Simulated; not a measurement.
Two isomers of C3H4FN: A = `C=CC(=N)F`, B = `CC(F)=C=N`.

Gas-phase electronic energies from the program, PBE0-D4/def2-TZVP geometries. CCSD(T)/CBS is the MP2 limit (def2-TZVPP, def2-QZVPP) plus CCSD(T) − MP2 in def2-TZVPP, frozen cores. Functionals use def2-TZVPP. B3LYP here is the variant with VWN-RPA as its local correlation; programs differ in this. One conformer a species, not always the lowest.

A:

```xyz
9

C     0.111    0.681   -1.413
C     0.578    0.245   -0.249
C    -0.244   -0.408    0.760
N     0.190   -0.821    1.859
F    -1.541   -0.533    0.405
H     0.765    1.161   -2.130
H    -0.933    0.572   -1.680
H     1.620    0.349    0.029
H    -0.546   -1.246    2.419
```

B:

```xyz
9

C     0.086    0.392   -1.236
C     0.405   -0.390   -0.022
F     1.252   -1.430   -0.213
C    -0.067   -0.180    1.182
N    -0.412    0.129    2.316
H    -0.595    1.208   -0.993
H    -0.385   -0.241   -1.995
H     0.998    0.818   -1.666
H    -1.282   -0.308    2.626
```

Which is lower in electronic energy at CCSD(T)/CBS, and by how much? (Estimate.)

The program gave: A, by 106.4 kJ/mol.

Give E(B) − E(A) in kJ/mol with PBE-D4, BLYP-D4, CCSD(T)/def2-SVP, B3LYP, LDA (SPW92), CCSD/def2-TZVPP, HF/def2-TZVPP. (Estimate.)

Computed: PBE-D4 89.7, BLYP-D4 92.7, CCSD(T)/def2-SVP 111.0, B3LYP 95.7, LDA (SPW92) 90.1, CCSD/def2-TZVPP 106.2, HF/def2-TZVPP 114.9. None reverses the order clearly.

Does the order hold for the free energy at 298.15 K (harmonic terms from PBE0-D4)? (Best estimate.)

Computed: Yes: G(B) − G(A) = +101.6 kJ/mol, for one conformer each.

Largest T1 diagnostic: 0.013.

In def2-TZVPP, CCSD(T) changes the Hartree–Fock value by −8.6 kJ/mol (the triples alone add +0.1 kJ/mol) and MP2 changes it by −8.0 kJ/mol. From BLYP to BHLYP (50 % exact exchange), in def2-TZVPP and without D4, E(B) − E(A) moves by +14.1 kJ/mol.

Wall-clock times of runs on species here (9 atoms): BLYP-D4/def2-TZVPP single point (2 runs), 2.2 to 2.6 s each; PBE-D4/def2-TZVPP single point (2 runs), 2.7 to 2.8 s each; CCSD(T)/def2-SVP single point (2 runs), 5.5 to 6 s each; MP2/def2-QZVPP single point (2 runs), 24 to 34 s each; CCSD(T)/def2-TZVPP single point (2 runs), 1.8 to 2.2 min each; PBE0-D4/def2-TZVP vibrational analysis (2 runs), 2 to 2.3 min each. They ran on 2 threads of AMD EPYC 7R32 or Arm Neoverse V2. The hosts were shared, so the times are rough. The program was a development build.
